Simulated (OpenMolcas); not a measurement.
**CASPT2(4,4)/ANO-RCC-VDZ (DKH2, RICD fitting, ipea shift 0.25 Eh, pt2 variant SS) run of C5H12S (neopentyl mercaptan)**

We compute a single-point energy of C5H12S (neopentyl mercaptan). 

Program for the calculation: OpenMolcas 26.06.

## (1) The system as given

The species is C5H12S (18 atoms), meant as a singlet with charge 0. SMILES: `CC(C)(C)CS`. Geometry: relaxed at GFN2-xTB. This is one conformer, not always the lowest.

Some bond lengths: C1–C2 1.530 Å, C2–C3 1.532 Å, C2–C4 1.528 Å, C2–C5 1.533 Å, C5–S6 1.826 Å, C1–H7 1.087 Å, C1–H8 1.088 Å, C1–H9 1.089 Å, C3–H10 1.088 Å, C3–H11 1.087 Å, C3–H12 1.088 Å, C4–H13 1.088 Å, C4–H14 1.087 Å, C4–H15 1.087 Å, C5–H16 1.090 Å, C5–H17 1.090 Å. Some angles: C1–C2–C3 109.3°, C1–C2–C4 109.8°, C1–C2–C5 110.7°, C3–C2–C4 109.7°, C3–C2–C5 107.4°, C4–C2–C5 109.9°, C2–C5–S6 115.3°, C2–C1–H7 110.1°, C2–C1–H8 110.8°, C2–C1–H9 110.8°.

## (2) The energy at CASPT2(4,4)/ANO-RCC-VDZ (DKH2, RICD fitting, ipea shift 0.25 Eh, pt2 variant SS)

File geom.xyz:

```xyz
18

C     -0.645590    -1.304610    -0.257370
C      0.189590    -0.041280    -0.042770
C      1.554380    -0.429680     0.535380
C      0.381610     0.685480    -1.373510
C     -0.487420     0.891950     0.968280
S     -2.143560     1.493740     0.487780
H     -0.109120    -2.002380    -0.895860
H     -1.590570    -1.066480    -0.740710
H     -0.850300    -1.798520     0.691160
H      2.162340     0.453930     0.716540
H      2.085710    -1.073750    -0.161160
H      1.436930    -0.964740     1.475420
H      1.026020     1.552630    -1.246440
H      0.835770     0.022490    -2.105540
H     -0.575580     1.024940    -1.762300
H     -0.586720     0.410010     1.941170
H      0.100610     1.802090     1.087800
H     -2.784090     0.344180     0.682110
```

File step3.inp:

```
* C5H12S CASPT2

&GATEWAY
  Coord=geom.xyz
  Basis=ANO-RCC-VDZ
  Group=NoSym
  RICD

&SEWARD

&RASSCF
  FileOrb=$CurrDir/step2.RasOrb
  Spin=1
  Nactel=4 0 0
  Inactive=27
  Ras2=4
  OrbListing=Nothing
  OrbAppear=Compact

&CASPT2
  Imaginary=0.2
```

Command:

```
export MOLCAS_MEM=1860
pymolcas step3.inp > step3.log
```

The log of the run:

```text
--- Start Module: gateway ---
[...]
--- Stop Module: gateway /rc=_RC_ALL_IS_WELL_ ---
[...]
      Basis functions           82
[...]
--- Start Module: rasscf ---
[...]
      Number of active orbitals                  4
[...]
      Spin quantum number                      0.0
[...]
      Active orbitals                            4
[...]
      Number of CSFs                            20
[...]
      Number of root(s) required                 1
[...]
      Convergence after  4 iterations
[...]
      printout of CI-coefficients larger than  0.05 for root  1
      energy=    -594.974262
      conf/sym  1111     Coeff  Weight
             1  2200  -0.98584 0.97188
             8  2002   0.06692 0.00448
            10  udud  -0.10681 0.01141
            12  0220   0.08196 0.00672
            14  0202   0.05259 0.00277
      Natural orbitals and occupation numbers for root  1
      sym 1:   1.968382   1.974975   0.029472   0.027171
      ************************************************************************************************************************
      *                                                    Final results                                                     *
[...]
::    RASSCF root number  1 Total energy:   -594.97426189
[...]
      Total electronic charge=   58.000000
      Total            charge=   -0.000000
[...]
      Dipole Moment (debye):
      Origin of the operator (angstrom)=   -0.5330    0.4235    0.1272
                   X=  1.1888E+00               Y= -1.7171E+00               Z=  3.3883E-01           Total=  2.1158E+00
      Quadrupole Moment (debye*angstrom):
[...]
--- Stop Module: rasscf /rc=_RC_ALL_IS_WELL_ ---
[...]
--- Start Module: caspt2 ---
[...]
      E2 (Variational):          -0.4851136454
      Total energy:            -595.4593755316
[...]
      Reference weight:           0.84389
[...]
::    CASPT2 Root  1     Total energy:   -595.45937553
[...]
--- Stop Module: caspt2 /rc=_RC_ALL_IS_WELL_ ---
[...]
```

It took 5.4 s on 1 thread of Arm Neoverse V1, shared host; peak memory 0.083 GiB.

## (3) Summary of results

At CASPT2(4,4)/ANO-RCC-VDZ (DKH2, RICD fitting, ipea shift 0.25 Eh, pt2 variant SS), 10 core orbitals frozen:

```
                      quantity          value
                  total energy  -595.45938 Eh
dipole moment (CASSCF density)         2.12 D
```

In words: Mulliken charges of the CASSCF density run from -0.38 on C5 to +0.14 on H17; they depend strongly on the basis.
